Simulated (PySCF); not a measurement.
Isomers of C4H9P.

All values: CAM-B3LYP/def2-SVPD (PySCF) at GFN2-xTB geometries, gas phase, one conformer each. Core orbitals are frozen in the response; Δα² is half the sum of the squared differences of the principal polarisabilities.

(1) Rank by HOMO energy, lowest first.
A. `[CH3:1][PH:2][CH:3]1[CH2:4][CH2:5]1` with C1–P2–C3–C4 166°
B. `[H]/[P:5]=[C:3](\[CH2:2][CH3:1])[CH3:4]` with C1–C2–C3–C4 87°
C. `[CH2:1]=[CH:2][PH:3][CH2:4][CH3:5]` with C1–C2–P3–C4 120°, C2–P3–C4–C5 -168°
D. `[CH3:1][P:2]1[CH2:3][CH2:4][CH2:5]1` with C1–P2–C3–C4 -85°, P2–C3–C4–C5 -14°, C3–C4–C5–P2 14°, C1–P2–C5–C4 85°

## Answers

(1) A (-8.19 eV), B (-8.06 eV), C (-7.89 eV), D (-7.64 eV).

All values together:

```
       SMILES  μ (D)  HOMO (eV)  LUMO (eV)  α (Å³)  Δα (Å³)
[H]/P=C(/C)CC   1.85      -8.06      -0.20   11.37     4.32
      C1CCPC1   1.50      -8.10       1.20   10.42     1.96
      CP1CCC1   1.32      -7.64       1.43   10.55     1.78
      CPC1CC1   1.26      -8.19       1.33   10.72     3.01
       C=CPCC   1.22      -7.89       0.95   11.39     5.21
```

Conformers: `[H]/[P:5]=[C:3](\[CH2:2][CH3:1])[CH3:4]` with C1–C2–C3–C4 87°; `[CH2:1]1[CH2:2][CH2:3][PH:4][CH2:5]1` with C5–C1–C2–C3 -47°, C1–C2–C3–P4 26°, C2–C3–P4–C5 0°, C3–P4–C5–C1 -26°; `[CH3:1][P:2]1[CH2:3][CH2:4][CH2:5]1` with C1–P2–C3–C4 -85°, P2–C3–C4–C5 -14°, C3–C4–C5–P2 14°, C1–P2–C5–C4 85°; `[CH3:1][PH:2][CH:3]1[CH2:4][CH2:5]1` with C1–P2–C3–C4 166°; `[CH2:1]=[CH:2][PH:3][CH2:4][CH3:5]` with C1–C2–P3–C4 120°, C2–P3–C4–C5 -168°.

Time and hardware: 5 timed runs behind this (TDDFT CAM-B3LYP/def2-SVPD; inputs of 14 atoms) took 14 to 57 s of wall time each (median 24 s), on one thread of Arm Neoverse V1 or Arm Neoverse V2 (where recorded). Some hosts were shared, so the times are rough.
